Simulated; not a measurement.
A run for the program: R-r2SCAN/def2-TZVPPD on CH4O (SMILES CO). Files ending in .json are basis or fitting sets from the Basis Set Exchange.

Input:
```yaml
crystal:
  periodic: [false, false, false]
  atoms:
    - {symbol: C, position_ang: [-0.47858127, 0.52134163, 3.92918105]}
    - {symbol: O, position_ang: [0.49295317, -0.28558167, 3.27409347]}
    - {symbol: H, position_ang: [-1.47742794, 0.38752252, 3.50111109]}
    - {symbol: H, position_ang: [-0.17629681, 1.55667371, 3.78209592]}
    - {symbol: H, position_ang: [-0.51843222, 0.31863565, 5.00401835]}
    - {symbol: H, position_ang: [0.25536809, -1.21148792, 3.38695573]}
basis:
  gaussian:
    orbitals: def2-TZVPPD.json
hamiltonian:
  xc: {name: r2SCAN}
scf: {lower_state_search: off}
```

It printed:

```
WARN dft: RAYON_NUM_THREADS=1 ignored (pool sized by the plan → 1); use --threads N
Functional definition: r2SCAN
these checks for a lower state are left out or cut short: stability, starts, cluster_reference, orbital_swaps, neighbouring_geometries, increment
integrals: 0.03 GiB planned
594 factors; their error is unknown
mean field: 0.42 GiB planned
mean field evaluation 1: about -3142.7627 eV, gradient 5.5e1 eV
mean field evaluation 2: about -3133.5924 eV, gradient 8.8e1 eV
mean field evaluation 4: about -3148.5386 eV, gradient 4.4e0 eV
mean field evaluation 8: about -3148.5786 eV, gradient 3.0e-2 eV
mean field evaluation 16: about -3148.5573 eV, gradient 1.0e-5 eV
mean field -3148.55732297 eV, -115.7073474504 hartree, gradient 2.1e-6 eV, S^2 0.000000; 0 other end points of the search recorded, 0 dependent functions left out
reference -3148.55733574 eV, -115.7073479195 hartree; 9, 9 occupied and 136, 136 virtual orbitals, 594 factors
Total energy: -3148.55733574 eV, -115.7073479195 hartree
Checks for a lower state left out: stability, starts, cluster_reference, orbital_swaps, neighbouring_geometries, increment
```

Self-consistency was reached.

Cost: about 2.1 core-seconds (a rough figure).
